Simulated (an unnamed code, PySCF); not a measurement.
Molecule: CHO (charge 0, doublet). It need not be the lowest isomer of its formula. 
Coordinates optimised at B3LYP-D3(BJ)/def2-TZVP (unnamed code):
SMILES: [CH][O]
```xyz
3

C     -0.0532    -0.0464    -0.5816
O     -0.0624     0.0024     0.5892
H      0.8184     0.2590    -1.2239
```
Charge 0, spin multiplicity 2.

Total electronic energies in hartree. Correlated levels leave the core frozen unless marked. Open shells are spin-unrestricted. Spin-orbit coupling is left out. No relativistic terms. Basis-set limits of correlation are two-point, X^-3; Hartree-Fock from the larger set. [CCSD(T)-MP2]/basis is that difference in the basis named.

| level | program | energy (Eh) |
|---|---|---|
| HF/def2-SVP | unnamed code | -113.15916 |
| HF/def2-SVPD | unnamed code | -113.16717 |
| PBE-D4/def2-TZVPD | unnamed code + dftd4 | -113.77666 |
| B97M-V/def2-TZVPD | unnamed code | -113.87546 |
| r2SCAN0-D4/def2-TZVPD | unnamed code + dftd4 | -113.82218 |
| PW6B95-D4/def2-TZVPD | PySCF + dftd4 | -114.03293 |
| B2PLYP-D3(BJ)/def2-TZVPD | unnamed code + dftd3 | -113.82293 |
| B2PLYP/def2-TZVPD | unnamed code | -113.82241 |
| MP2/def2-TZVPP | unnamed code | -113.66375 |
| MP2/CBS(def2-TZVPP,def2-QZVPP) | unnamed code | -113.7162 |
| RI-MP2/def2-QZVPPD | unnamed code | -113.69663 |
| CCSD/6-31G | unnamed code | -113.39636 |
| CCSD/def2-SVP | unnamed code | -113.46463 |
| CCSD/def2-TZVPP | unnamed code | -113.67116 |
| CCSD/CBS(def2-TZVPPD,def2-QZVPPD) | unnamed code | -113.7164 |
| CCSD(T)/6-31G* | unnamed code | -113.55253 |
| CCSD(T)/cc-pVDZ | PySCF | -113.57564 |
| CCSD(T)/def2-SVP | unnamed code | -113.47496 |
| CCSD(T)/cc-pVTZ | unnamed code | -113.68392 |
| CCSD(T)/cc-pwCVTZ | unnamed code | -113.69161 |
| CCSD(T)/cc-pVQZ | unnamed code | -113.71777 |
| RI-MP2/CBS(def2-TZVPP,def2-QZVPP)+[CCSD(T)-MP2]/def2-SVP | unnamed code | -113.7375 |
| CCSD(T)/CBS(aug-cc-pVTZ,aug-cc-pVQZ) | unnamed code | -113.7364 |

Totals of different functionals don't rank their quality; only differences between species are comparable.
